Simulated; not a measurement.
Isolated molecules relaxed with PBE0-D4/def2-TZVP; ΔE leaves out vibrations. CBS: MP2 limit from def2 TZ/QZ plus the TZ coupled-cluster correction, frozen cores. This one scheme is used for every species. Functionals use def2-TZVPP. One conformer a species, not always the lowest.

Reaction (hydrogenolysis of a C–C bond): `OCCCCl` + H₂ → `CCO` + `CCl`

`OCCCCl`:

Cartesian coordinates in Å:
```
O -1.682 1.357 0.393
C -0.385 0.808 0.499
C -0.302 -0.355 -0.463
C 1.067 -0.984 -0.540
Cl 1.559 -1.743 1.006
H -1.786 2.031 1.068
H 0.382 1.553 0.240
H -0.181 0.460 1.518
H -0.560 0.004 -1.466
H -1.047 -1.107 -0.190
H 1.838 -0.249 -0.777
H 1.096 -1.775 -1.287
```

H₂:

Z-matrix (Å, degrees):
```
H
H 1 0.746
```

`CCO`:

Z-matrix (Å, degrees):
```
C
C 1 1.513
H 1 1.092 2 110.6
H 1 1.093 2 110.8 3 120.4
H 1 1.095 2 111.1 3 -120.1
O 2 1.413 1 112.9 3 56.8
H 2 1.099 1 110.2 3 -178.8
H 2 1.093 1 110.3 3 -60.9
H 6 0.961 2 108.2 1 58.8
```

`CCl`:

```xyz
5

C     0.110   -0.049   -0.083
Cl   -1.221    0.544    0.928
H     0.767    0.785   -0.316
H    -0.307   -0.467   -0.997
H     0.651   -0.814    0.468
```

| level | ΔE (kcal/mol) |
| --- | --- |
| PBE-D4 | -12.4 |
| PBE0-D4 | -13.0 |
| ωB97X-V | -12.8 |
| PBE | -14.2 |
| r2SCAN | -13.1 |
| CCSD(T)/def2-TZVPP | -12.5 |
| MP2/def2-QZVPP | -11.2 |
| HF/CBS(def2) | -18.3 |

Task: What does CCSD(T)/CBS give? (An estimate is asked.)

Result: Computed: -12.2 kcal/mol. The listed levels differ from it by -0.2, -0.8, -0.6, -2.0, -0.9, -0.3, 1.0, -6.1 kcal/mol.

Largest T1 diagnostic among the species: 0.009.

The D4 term adds +2.7 kcal/mol with B3LYP and +1.5 kcal/mol with PBE0; it sums over pairs of atoms, weighted by their polarisabilities, and B3LYP, whose exchange is more repulsive, gets the larger term. In def2-TZVPP, CCSD(T) changes the Hartree–Fock value by +5.6 kcal/mol (the triples alone add +1.1 kcal/mol) and MP2 changes it by +6.8 kcal/mol.

B3LYP here is the variant with VWN-RPA as its local correlation; programs differ in this.

CCSD(T)/CBS has its own doubt, a few kJ/mol and more with outer-core shells, so smaller differences from it don't rank the levels.

Wall times of runs on species here (2 to 12 atoms): PBE-D4/def2-TZVPP single point (4 runs), 0.1 to 2.6 s each on 2 to 4 threads; PBE0-D4/def2-TZVPP single point (4 runs), 0.05 to 2.9 s each on 2 to 4 threads; PBE0-D4/def2-TZVP relaxation (4 runs), 0.15 to 18 s each on 2 to 4 threads; CCSD(T)/def2-QZVPP single point (2 runs), 0.15 to 28 s each on 2 threads; CCSD(T)/def2-TZVPP single point (4 runs), 0.1 s to 3.4 min each on 2 to 4 threads; MP2/def2-QZVPP single point (2 runs), 15 to 37 s each on 2 to 4 threads. The processor was Arm Neoverse V1 (where recorded). Some hosts were shared, so the times are rough. The program was a development build.
